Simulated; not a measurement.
A nudged elastic band was laid between two geometries of BH4N (6 atoms, charge 0, multiplicity 1).

These are results of an electronic-structure code, RKS PBE0-D4/def2-SVPD, not measurements.

```
movable images  : 5
climbing image  : yes
spring          : 5.0 eV/Å²
optimiser       : quadratic models (default)
start path      : through a guess of the saddle point
force threshold : 0.05 eV/Å
iteration limit : 60
end points      : relaxed
```

Image 0:

```xyz
6
Properties=species:S:1:pos:R:3
B 0.435 0.015 0.113
N 0.724 -0.016 1.471
H 0.019 -0.136 2.183
H 1.660 0.079 1.839
H 1.337 0.163 -0.674
H -0.712 -0.106 -0.244
```

Image 6:

```xyz
6
Properties=species:S:1:pos:R:3
B 0.026 0.207 -0.340
N 0.954 -0.126 0.976
H 0.557 -0.733 1.707
H 1.118 0.796 1.399
H 1.865 -0.486 0.703
H -1.058 0.341 0.243
```

Problem. What changes between the two ends?

Solution. Bonds broken: B1–H5. Bonds formed: N2–H5.

Problem. What energy profile does the band end with?

Solution. It converged. The highest image is number 3 of 0 to 6, 466.6 kJ/mol above the first end and 32.8 kJ/mol above the last; the last end lies 433.8 kJ/mol above the first. The profile has 2 maxima (images 3, 5) with wells between them (image 4): this band takes more than one step, which may be the mechanism or a detour left from its start path. Neighbouring images differ by up to 2.2 eV, so the band resolves the path poorly. A vibrational analysis at the climbing image gives one clearly imaginary mode, 1315i cm⁻¹: a first-order saddle point. The orbitals stay closed-shell, which can raise the energy where a bond breaks towards radicals; this wasn't checked here.

```json
{"image": "0", "path coordinate (Å)": "0.00", "energy (kJ/mol)": "0.0", "B1–H5 (Å)": "1.21", "N2–H5 (Å)": "2.24"}
{"image": "1", "path coordinate (Å)": "0.55", "energy (kJ/mol)": "50.5", "B1–H5 (Å)": "1.19", "N2–H5 (Å)": "2.04"}
{"image": "2", "path coordinate (Å)": "1.10", "energy (kJ/mol)": "257.0", "B1–H5 (Å)": "1.24", "N2–H5 (Å)": "1.65"}
{"image": "3", "path coordinate (Å)": "1.66", "energy (kJ/mol)": "466.6", "B1–H5 (Å)": "1.52", "N2–H5 (Å)": "1.15"}
{"image": "4", "path coordinate (Å)": "2.29", "energy (kJ/mol)": "433.9", "B1–H5 (Å)": "2.18", "N2–H5 (Å)": "1.03"}
{"image": "5", "path coordinate (Å)": "2.92", "energy (kJ/mol)": "435.6", "B1–H5 (Å)": "2.15", "N2–H5 (Å)": "1.02"}
{"image": "6", "path coordinate (Å)": "3.55", "energy (kJ/mol)": "433.8", "B1–H5 (Å)": "2.22", "N2–H5 (Å)": "1.02"}
```

Problem. What is the geometry of the highest image?

Solution. 
```xyz
6
Properties=species:S:1:pos:R:3:forces:R:3
B 0.241 0.508 -0.111 0.00 0.00 0.00
N 0.808 -0.018 1.199 0.00 0.00 0.00
H 0.313 -0.591 1.907 0.00 0.00 0.00
H 1.590 0.484 1.611 0.00 0.00 0.00
H 1.387 -0.414 0.286 0.00 0.00 0.00
H -0.875 0.031 -0.204 0.00 0.00 0.00
```

The band took 15 iterations and about 70 core-seconds.

Run time: 71 s on 1 thread of Arm Neoverse V2 (shared host), peak memory 0.12 GiB.
